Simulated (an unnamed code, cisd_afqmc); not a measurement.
Barrier from CH3O (SMILES [O]C, doublet) to the saddle point below; geometries are wB97X-D3(BJ)/def2-SVP stationary points, and the saddle point found need not be the lowest.
```
C
O 1 1.2142
H 1 1.1178 2 122.08
H 1 1.1178 3 115.21 2 171.10
H 1 1.8530 3 86.63 4 84.67
```
Charge 0, spin multiplicity 2.

Total energies in hartree (unnamed code, AFQMC by cisd_afqmc). Open shells are spin-unrestricted; no spin-orbit coupling. Correlated methods leave the cores frozen. No relativity. AFQMC is phaseless with a CISD trial state; ± is one standard error, without the phaseless bias. Outlying blocks are dropped, and bars are widened where a walk drifts. Over all cases where full CI ran beside it in this data, AFQMC minus full CI had a median of +0.1 mEh and passed +0.4 mEh in a tenth of the cases. The UHF reference of CH3O (saddle point or complex, doublet) is spin-contaminated (<S^2> up to 0.17 over the pure value in the sets run).

```tsv
species	HF/cc-pVTZ	CCSD(T)/cc-pVTZ	HF/cc-pVQZ	CCSD(T)/cc-pVQZ	AFQMC/CISD/cc-pVTZ
1: CH3O (SMILES C[O], doublet)	-114.46492	-114.87441	-114.47369	-114.90978	-114.87482 ± 0.00020
2: CH3O (complex or saddle point, doublet)	-114.40123	-114.82598	-114.41032	-114.86196	-114.82742 ± 0.00036
```

**Question.** Work out the barrier height (electronic, no zero-point energy) in kJ/mol: take Hartree-Fock from cc-pVQZ, extrapolate the CCSD(T) correlation energy as X^-3 (X = 3, 4), and add AFQMC/CISD - CCSD(T) in cc-pVTZ. 1 hartree = 2625.5 kJ/mol.

**Answer.** 
Species 1: correlation (64·(-0.43609) - 27·(-0.40949))/37 = -0.45550; step -0.00041; E1 = -114.47369 + (-0.45550) + (-0.00041) = -114.92960
Species 2: correlation (64·(-0.45164) - 27·(-0.42475))/37 = -0.47126; step -0.00144; E2 = -114.41032 + (-0.47126) + (-0.00144) = -114.88302
-1·E1 +1·E2 = 0.04658 hartree = 122.3 ± 1.1 kJ/mol. The bar is the root of the summed squares.
